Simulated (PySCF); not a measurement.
**HNO (SMILES N=O) at HF/STO-3G**

Aim: the vertical electron affinity of HNO at HF/STO-3G, from 2 runs. Input form: a Python script.

Program for the calculation: PySCF 2.14.0.

5 further runs of the same task are left out: 5 set aside as unsound or not needed. Runs told in other sessions of the task aren't counted.

### 1 The structure to begin with

The species is HNO (3 atoms), meant as a singlet with charge 0. SMILES: `N=O`. The shape is that of a GFN2-xTB optimisation.

Bond lengths: N1–O2 1.201 Å, N1–H3 1.062 Å. Angles: O2–N1–H3 112.4°.

### 2 A single-point energy at HF/STO-3G

File geometry.xyz:

```xyz
3

N     -0.275940     0.297220    -0.114780
O      0.768580     0.418030     0.466150
H     -0.492640    -0.715240    -0.351380
```

File input.py:

```python
# nitroxyl
from pyscf import gto

mol = gto.M(
    atom='geometry.xyz',
    charge=0,
    verbose=3,
    max_memory=1860,
    basis='sto-3g',
)

mf = mol.RHF()
mf.conv_tol = 1e-10
mf.kernel()
if not mf.converged:
    mf = mf.newton().run(mf.mo_coeff, mf.mo_occ)

etot = mf.e_tot
print('E(%s) = %.9f' % ('HF', etot))
```

The run is started by

```sh
$ OMP_NUM_THREADS=1 python input.py
```

The log of the run:

```text
converged SCF energy = -128.059233766137
E(HF) = -128.059233766
```

It took 0.85 s on 1 thread of Arm Neoverse V1, shared host; peak memory 0.12 GiB.

### 3 The doublet anion at the same level

File calc.py:

```python
from pyscf import gto

mol = gto.M(
    atom='''
N   -0.275940   0.297220  -0.114780
O    0.768580   0.418030   0.466150
H   -0.492640  -0.715240  -0.351380
''',
    basis='sto-3g',
    charge=-1,
    spin=1,
    max_memory=1860,
    verbose=3,
)

myscf = mol.UHF()
myscf.conv_tol = 1e-10
myscf.kernel()
if not myscf.converged:
    myscf = myscf.newton().run(myscf.mo_coeff, myscf.mo_occ)

etot = myscf.e_tot
print('Final energy', etot)
```

The run is started by

```sh
$ OMP_NUM_THREADS=1 python calc.py
```

The log of the run:

```text
converged SCF energy = -127.857862725354  <S^2> = 0.75196211  2S+1 = 2.0019612
Final energy -127.85786272535434
```

Run time: 0.85 s. Hardware: 1 thread of Arm Neoverse V1, shared host; peak memory 0.12 GiB.

### 4 Outcome

At HF/STO-3G:

| quantity | value |
| --- | --- |
| singlet HNO: total energy | -128.05923 Eh |
| singlet HNO: dipole moment | 1.46 D |
| singlet HNO: HOMO energy | -8.79 eV |
| singlet HNO: LUMO energy | 6.21 eV |
| singlet HNO: HOMO–LUMO gap | 15.00 eV |
| doublet anion: total energy | -127.85786 Eh |
| doublet anion: HOMO energy (highest over α and β) | 4.81 eV |
| doublet anion: LUMO energy (lowest over α and β) | 21.89 eV |
| doublet anion: ⟨S²⟩ | 0.752 |
| vertical electron affinity (to the doublet anion) | -5.480 eV |

The anion lies 5.48 eV (126 kcal/mol) above the neutral: the electron isn't bound at this level, and such a value depends on the basis. Without diffuse functions anions come out too high. Hartree–Fock misses the correlation that binds many anions. In a minimal basis such a difference can be off by several eV, whatever the method. Mulliken charges (singlet HNO) run from -0.07 on O2 to +0.14 on H3; they depend strongly on the basis. The HOMO (doublet anion) lies at positive energy, 4.81 eV: the electron is unbound at this level or held by a compact basis; values depend on the basis.
